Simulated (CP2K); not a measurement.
# H2S3 (trisulfane): GFN1-xTB

What is the energy difference between two shapes of H2S3 (trisulfane) at GFN1-xTB? 

Program for the calculation: CP2K 2026.2.

5 further runs of the same task are left out: 2 that didn't finish, 3 set aside as unsound or not needed.

## 1. The structure to begin with

H2S3: 5 atoms, total charge 0, spin state singlet. SMILES: `SSS`. The coordinates come from a GFN2-xTB relaxation. This is one conformer, not always the lowest.

Bond lengths: S1–S2 2.050 Å, S2–S3 2.050 Å, S1–H4 1.341 Å, S3–H5 1.341 Å. Angles: S1–S2–S3 108.2°, S2–S1–H4 98.1°, S2–S3–H5 98.2°.

## 2. The energy at GFN1-xTB

Contents of job.inp:

```
&GLOBAL
  PROJECT job
  RUN_TYPE ENERGY
  PRINT_LEVEL MEDIUM
&END GLOBAL
&FORCE_EVAL
  METHOD Quickstep
  &DFT
    ! Quickstep
    &QS
      METHOD XTB
      EPS_DEFAULT 1.0E-10
      &XTB
        GFN_TYPE 1
        CHECK_ATOMIC_CHARGES F
      &END XTB
    &END QS
    &POISSON
      PERIODIC NONE
      POISSON_SOLVER ANALYTIC
    &END POISSON
    ! SCF settings
    &SCF
      SCF_GUESS ATOMIC
      EPS_SCF 1.0E-06
      MAX_SCF 150
      ADDED_MOS 2
      &DIAGONALIZATION
        ALGORITHM STANDARD
      &END DIAGONALIZATION
      &MIXING
        METHOD BROYDEN_MIXING
        ALPHA 0.4
        NBUFFER 8
      &END MIXING
      &SMEAR ON
        METHOD FERMI_DIRAC
        ELECTRONIC_TEMPERATURE [K] 300
      &END SMEAR
    &END SCF
    ! extra output
    &PRINT
      &MOMENTS
        PERIODIC F
        REFERENCE COM
        MAX_MOMENT 1
      &END MOMENTS
      &MO ON
        ENERGIES T
        OCCUPATION_NUMBERS T
        NDIGITS 6
        &EACH
          QS_SCF 0
        &END EACH
        ADD_LAST NUMERIC
      &END MO
      &HIRSHFELD OFF
      &END HIRSHFELD
    &END PRINT
  &END DFT
  &SUBSYS
    ! vacuum box
    &CELL
      ABC 15.5 13.5 14.1
      PERIODIC NONE
    &END CELL
    &COORD
      S     -1.590080    -0.739450     0.075550
      S     -0.375280     0.772530     0.739100
      S      1.544200     0.058570     0.831530
      H     -1.510530    -0.483460    -1.238210
      H      1.931690     0.391810    -0.407970
    &END COORD
    &TOPOLOGY
      &CENTER_COORDINATES
      &END CENTER_COORDINATES
    &END TOPOLOGY
  &END SUBSYS
&END FORCE_EVAL
```

The run is started by

```console
$ OMP_NUM_THREADS=1 cp2k.psmp -i job.inp > job.out 2>&1
```

The log of the run:

```text
CP2K| version string:                                       CP2K version 2026.2
[...]
 GLOBAL| Method name                                                        CP2K
[...]
 GLOBAL| Run type                                                         ENERGY
[...]
                             - Atoms:                                          5
[...]
                             - Spherical basis functions:                     31
[...]
 Number of electrons:                                                         20
[...]
     1 NoMix/Diag. 0.40E+00    0.0     0.19374259       -12.1555392633 -1.22E+01
[...]
    26 Broy./Diag. 0.40E+00    0.0     0.00000046       -12.1654490630  9.04E-08
  *** SCF run converged in    26 steps ***
[...]
  Fermi energy:                                                -0.28627317852612
[...]
 TB_DIPOLE| Moment [Debye]          0.30432076       0.24849487      -1.52345941
 TB_DIPOLE| Derivative [a.u.]       0.00000000       0.00000000       0.00000000
[...]
 ENERGY| Total FORCE_EVAL ( QS ) energy [hartree]            -12.165449063013286
[...]
```

Run time: 0.57 s. Hardware: 1 thread of Arm Neoverse N1, shared host; peak memory 0.15 GiB.

## 3. The distorted shape

Contents of molecule.inp:

```
&GLOBAL
    PROJECT molecule
    RUN_TYPE ENERGY
    PRINT_LEVEL MEDIUM
&END GLOBAL
&FORCE_EVAL
    METHOD QS
    &DFT
        CHARGE 0
        MULTIPLICITY 1
        ! Quickstep
        &QS
            METHOD XTB
            EPS_DEFAULT 1.0E-10
            &XTB
                GFN_TYPE 1
                CHECK_ATOMIC_CHARGES F
            &END XTB
        &END QS
        ! isolated system
        &POISSON
            PERIODIC NONE
            POISSON_SOLVER ANALYTIC
        &END POISSON
        ! SCF settings
        &SCF
            SCF_GUESS ATOMIC
            EPS_SCF 1.0E-06
            MAX_SCF 150
            ADDED_MOS 2
            &DIAGONALIZATION
                ALGORITHM STANDARD
            &END DIAGONALIZATION
            &MIXING
                METHOD BROYDEN_MIXING
                ALPHA 0.4
                NBUFFER 8
            &END MIXING
            &SMEAR ON
                METHOD FERMI_DIRAC
                ELECTRONIC_TEMPERATURE [K] 300
            &END SMEAR
        &END SCF
        ! extra output
        &PRINT
            &MOMENTS
                PERIODIC F
                REFERENCE COM
                MAX_MOMENT 1
            &END MOMENTS
            &MO ON
                ENERGIES T
                OCCUPATION_NUMBERS T
                NDIGITS 6
                &EACH
                    QS_SCF 0
                &END EACH
                ADD_LAST NUMERIC
            &END MO
            &HIRSHFELD OFF
            &END HIRSHFELD
        &END PRINT
    &END DFT
    &SUBSYS
        ! box in angstrom
        &CELL
            ABC [angstrom] 15.5 13.4 14.2
            PERIODIC NONE
        &END CELL
        &COORD
            S     -1.583117    -0.710863     0.045620
            S     -0.428728     0.733759     0.707449
            S      1.631122     0.073304     0.884533
            H     -1.481714    -0.465303    -1.299143
            H      1.943983     0.507471    -0.427604
        &END COORD
        &TOPOLOGY
            &CENTER_COORDINATES
            &END CENTER_COORDINATES
        &END TOPOLOGY
    &END SUBSYS
&END FORCE_EVAL
```

The run is started by

```console
$ OMP_NUM_THREADS=1 cp2k.psmp -i molecule.inp > molecule.out 2>&1
```

The log of the run:

```text
CP2K| version string:                                       CP2K version 2026.2
[...]
 GLOBAL| Method name                                                        CP2K
[...]
 GLOBAL| Run type                                                         ENERGY
[...]
                             - Atoms:                                          5
[...]
                             - Spherical basis functions:                     31
[...]
 Number of electrons:                                                         20
[...]
     1 NoMix/Diag. 0.40E+00    0.0     0.26075945       -12.1440739641 -1.21E+01
[...]
    24 Broy./Diag. 0.40E+00    0.0     0.00000070       -12.1557890851 -1.96E-07
  *** SCF run converged in    24 steps ***
[...]
  Fermi energy:                                                -0.30172964896677
[...]
 TB_DIPOLE| Moment [Debye]         -0.13394273       0.15594324      -1.54364329
 TB_DIPOLE| Derivative [a.u.]       0.00000000       0.00000000       0.00000000
[...]
 ENERGY| Total FORCE_EVAL ( QS ) energy [hartree]            -12.155789085113232
[...]
```

It took 0.54 s on 1 thread of Arm Neoverse N1, shared host; peak memory 0.15 GiB.

## 4. Results

Level: GFN1-xTB.

| quantity | value |
| --- | --- |
| first shape: total energy | -12.16545 Eh |
| first shape: dipole moment (from atomic charges alone) | 1.57 D |
| first shape: HOMO energy | -11.09 eV |
| first shape: LUMO energy | -6.89 eV |
| first shape: HOMO–LUMO gap | 4.20 eV |
| first shape: dispersion energy | -5.16 kJ/mol |
| distorted shape: total energy | -12.15579 Eh |
| distorted shape: dipole moment (from atomic charges alone) | 1.56 D |
| distorted shape: HOMO energy | -11.10 eV |
| distorted shape: LUMO energy | -7.31 eV |
| distorted shape: HOMO–LUMO gap | 3.79 eV |
| distorted shape: dispersion energy | -5.13 kJ/mol |
| energy change with the atoms displaced | 0.263 eV |

**Reading.** With the atoms displaced the energy rises by 0.26 eV (25.4 kJ/mol). The dipole (first shape) comes from point charges on the atoms alone, without atomic dipoles, so it is partial. The dipole (distorted shape) comes from point charges on the atoms alone, without atomic dipoles, so it is partial.
